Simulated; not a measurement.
A nudged elastic band was laid between two geometries of H$_{6}$OSi$_{2}$ (9 atoms, charge 0, multiplicity 1).

Theory: RKS PBE0-D4/cc-pVDZ.

| Property | Result |
| --- | --- |
| movable images | 9 |
| climbing image | yes |
| spring | 5.0 eV/Å² |
| optimiser | quadratic models (default) |
| start path | through a guess of the saddle point |
| force threshold | 0.03 eV/Å |
| iteration limit | 59 |
| end points | relaxed |

Initial state:

```xyz
9
Properties=species:S:1:pos:R:3
Si 0.240 0.041 0.159
H 0.301 0.177 1.652
H 1.621 -0.138 -0.388
H -0.380 1.270 -0.429
O -0.681 -1.298 -0.263
Si -1.650 -2.461 0.463
H -1.389 -2.504 1.939
H -3.092 -2.134 0.223
H -1.326 -3.787 -0.148
```

Final state:

```xyz
9
Properties=species:S:1:pos:R:3
Si -0.541 0.377 0.708
H 1.594 -0.218 0.747
H 1.609 -0.004 -0.002
H -0.146 1.146 -0.577
O -1.151 -1.003 -0.074
Si -1.790 -2.462 0.486
H -1.843 -2.471 1.985
H -3.168 -2.620 -0.072
H -0.918 -3.579 0.006
```

Problem. Which bonds break or form, and what moves?

Solution. Bonds broken: Si1–H2, Si1–H3. Bonds formed: H2–H3. H6OSi2 becomes H2 + H4OSi2.

Problem. Give the energies along the band, and the barrier.

Solution. It converged. The highest image is number 6 of 0 to 10, 2.76 eV above the first end and 0.69 eV above the last; the last end lies 2.07 eV above the first. A structure lower than the first end lies on the path between it and the top, so the climb from that side starts below the end, which may itself be a saddle point or a shallow side well. Neighbouring images differ by up to 1.5 eV, so the band resolves the path poorly. A vibrational analysis at the climbing image gives one clearly imaginary mode, 1223i cm⁻¹: a first-order saddle point. The orbitals stay closed-shell, which can raise the energy where a bond breaks towards radicals; this wasn't checked here.

```json
{"image": "0", "path coordinate (Å)": "0.00", "energy (eV)": "0.00", "Si1–H2 (Å)": "1.50", "Si1–H3 (Å)": "1.50", "H2–H3 (Å)": "2.45"}
{"image": "1", "path coordinate (Å)": "0.58", "energy (eV)": "0.00", "Si1–H2 (Å)": "1.50", "Si1–H3 (Å)": "1.50", "H2–H3 (Å)": "2.45"}
{"image": "2", "path coordinate (Å)": "1.16", "energy (eV)": "0.00", "Si1–H2 (Å)": "1.50", "Si1–H3 (Å)": "1.50", "H2–H3 (Å)": "2.44"}
{"image": "3", "path coordinate (Å)": "1.74", "energy (eV)": "0.00", "Si1–H2 (Å)": "1.50", "Si1–H3 (Å)": "1.50", "H2–H3 (Å)": "2.44"}
{"image": "4", "path coordinate (Å)": "2.32", "energy (eV)": "0.04", "Si1–H2 (Å)": "1.50", "Si1–H3 (Å)": "1.49", "H2–H3 (Å)": "2.34"}
{"image": "5", "path coordinate (Å)": "2.90", "energy (eV)": "1.24", "Si1–H2 (Å)": "1.47", "Si1–H3 (Å)": "1.49", "H2–H3 (Å)": "1.77"}
{"image": "6", "path coordinate (Å)": "3.47", "energy (eV)": "2.76", "Si1–H2 (Å)": "1.53", "Si1–H3 (Å)": "1.70", "H2–H3 (Å)": "1.23"}
{"image": "7", "path coordinate (Å)": "3.74", "energy (eV)": "2.41", "Si1–H2 (Å)": "1.66", "Si1–H3 (Å)": "1.84", "H2–H3 (Å)": "0.95"}
{"image": "8", "path coordinate (Å)": "4.02", "energy (eV)": "2.11", "Si1–H2 (Å)": "1.93", "Si1–H3 (Å)": "2.05", "H2–H3 (Å)": "0.80"}
{"image": "9", "path coordinate (Å)": "4.29", "energy (eV)": "2.07", "Si1–H2 (Å)": "2.16", "Si1–H3 (Å)": "2.23", "H2–H3 (Å)": "0.78"}
{"image": "10", "path coordinate (Å)": "4.57", "energy (eV)": "2.07", "Si1–H2 (Å)": "2.22", "Si1–H3 (Å)": "2.30", "H2–H3 (Å)": "0.78"}
```

Problem. What is the geometry of the highest image?

Solution. 
```xyz
9
Properties=species:S:1:pos:R:3:forces:R:3
Si -0.116 0.174 0.599 0.00 0.00 0.00
H 1.333 -0.223 0.871 0.00 0.00 0.00
H 1.300 0.013 -0.333 0.00 0.00 0.00
H -0.139 1.368 -0.302 0.00 0.00 0.00
O -1.059 -1.049 -0.084 0.00 0.00 0.00
Si -1.761 -2.467 0.494 0.00 0.00 0.00
H -1.926 -2.401 1.984 0.00 0.00 0.00
H -3.095 -2.612 -0.164 0.00 0.00 0.00
H -0.894 -3.637 0.145 0.00 0.00 0.00
```

Time of the run: 17 min on 1 thread of Arm Neoverse V1, with other jobs on the host, peak memory 0.16 GiB.
